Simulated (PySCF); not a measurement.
Gas-phase reaction: 2 C3H4 (allene) + 2 O2 + 2 H2O ⇌ 3 CH3COOH

Computed with PySCF and rigid-rotor harmonic-oscillator thermochemistry at 1 bar. The comparison is the NASA 1993 polynomial table, which mixes measured and estimated data. † marks an energy on the PBE0/def2-TZVP geometry and frequencies; other levels use their own. CCSD(T) freezes the core. 6-31G* has spherical d functions here. Open shells (unrestricted): O2 (multiplicity 3); the rest are closed-shell singlets. CCSD(T) isn't extrapolated to the basis-set limit; its ΔH°(298 K) is -1216.3 kJ in def2-SVP and -1176.2 kJ in def2-TZVPP. The harmonic model lacks anharmonicity and excited electronic states, which grow with temperature; levels with a mode under 35 cm⁻¹ are left out. Internal rotation in CH3COOH is treated as a harmonic vibration of one conformer, which makes the entropy rough.

```json
[
 {"level": "table", "ΔH°(298 K), kJ": "-1194.9", "minus table": "-", "ΔG°(1600 K), kJ": "-501.9"},
 {"level": "BLYP/def2-TZVP†", "ΔH°(298 K), kJ": "-1067.5", "minus table": "127.4", "ΔG°(1600 K), kJ": "-411.3"},
 {"level": "CCSD(T)/def2-TZVPP†", "ΔH°(298 K), kJ": "-1176.2", "minus table": "18.7", "ΔG°(1600 K), kJ": "-520.0"},
 {"level": "HF/6-31G*", "ΔH°(298 K), kJ": "-1147.2", "minus table": "47.7", "ΔG°(1600 K), kJ": "-473.4"},
 {"level": "HF/def2-TZVP†", "ΔH°(298 K), kJ": "-1075.1", "minus table": "119.8", "ΔG°(1600 K), kJ": "-418.9"},
 {"level": "PBE/def2-SVP", "ΔH°(298 K), kJ": "-1224.9", "minus table": "-30.0", "ΔG°(1600 K), kJ": "-569.6"},
 {"level": "PBE0/def2-QZVP†", "ΔH°(298 K), kJ": "-1172.5", "minus table": "22.4", "ΔG°(1600 K), kJ": "-516.3"},
 {"level": "LDA/def2-TZVP†", "ΔH°(298 K), kJ": "-1337.9", "minus table": "-143.0", "ΔG°(1600 K), kJ": "-681.7"},
 {"level": "ωB97M-V/def2-TZVP†", "ΔH°(298 K), kJ": "-1203.2", "minus table": "-8.3", "ΔG°(1600 K), kJ": "-547.0"}
]
```
